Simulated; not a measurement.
Relaxing B₃Ru

Computed with DFT PBE, scalar-relativistic, plane waves, PAW. Cutoff 420 eV, Γ-centred k mesh, Gaussian smearing, no spin polarisation in the final step.

The start puts B₃Ru on the Ni3Sn (D0_19) structure type (P6_3/mmc, No. 194), with Ru in place of Sn, B in place of Ni, at a guessed volume.

```
B Ru
1.0
     4.55541    0.00000    0.00000
    -2.27771    3.94510    0.00000
     0.00000    0.00000    3.65642
B Ru
6 2
Direct
  0.83300 0.66600 0.25000
  0.16700 0.83300 0.75000
  0.33400 0.16700 0.25000
  0.16700 0.33400 0.75000
  0.83300 0.16700 0.25000
  0.66600 0.83300 0.75000
  0.33333 0.66667 0.25000
  0.66667 0.33333 0.75000
```

Steps on the 6×6×6 mesh (8 atoms). 8 of 9 steps are shown, and the free energy counts from the last. Trial steps that were taken back and renewals of the plane-wave basis can be among the rows.

| step | ΔF (meV/atom) | V (Å³/atom) | P (GPa) | largest force component (eV/Å) |
| --- | --- | --- | --- | --- |
| 1 | 269.1 | 8.21 | -3.44 | 1.200 |
| 2 | 204.3 | 8.04 | 0.30 | 1.235 |
| 3 | 56.2 | 7.86 | 9.04 | 0.001 |
| 4 | 27.3 | 8.06 | -1.32 | 0.085 |
| 5 | 4.4 | 7.91 | 2.43 | 0.389 |
| 6 | 22.1 | 7.77 | 4.45 | 0.844 |
| 7 | -0.2 | 7.92 | 0.30 | 0.022 |
| 9 | 0.0 | 7.93 | -0.07 | 0.000 |

A final relaxation ran on a 12×12×10 mesh. The relaxed crystal, P6_3/mmc (No. 194):

```cif
data_structure
_symmetry_space_group_name_H-M 'P6_3/mmc'
_symmetry_Int_Tables_number 194
_cell_length_a 4.5782
_cell_length_b 4.5782
_cell_length_c 3.4970
_cell_angle_alpha 90.000
_cell_angle_beta 90.000
_cell_angle_gamma 120.000
_cell_volume 63.48
loop_
_atom_site_label
_atom_site_type_symbol
_atom_site_symmetry_multiplicity
_atom_site_Wyckoff_symbol
_atom_site_fract_x
_atom_site_fract_y
_atom_site_fract_z
_atom_site_occupancy
B1 B 6 h 0.86845 0.73690 0.25000 1
Ru1 Ru 2 c 0.33333 0.66667 0.25000 1
```

```yaml
Volume_per_atom: 7.93 Å³
Density: 6.98 g/cm³
Energy_over_the_elements: 0.49 eV/atom
Gap_on_the_12×12×10_mesh: 0 eV (a metal)
```

Energies over the elements count from the elements' standard structures at the same level, with no empirical corrections.

The final run used a 12×12×10 mesh on its 8-atom cell and 0.10 eV smearing. For metals, differences of a few meV/atom aren't resolved.

A later test with randomly moved atoms lowered the energy by 417 meV/atom on a coarse mesh, so it isn't stable against such moves and is likely a saddle point held by symmetry.

Cost: 6 runs of about 19 core-minutes in all, on Arm Neoverse V1 (shared hosts).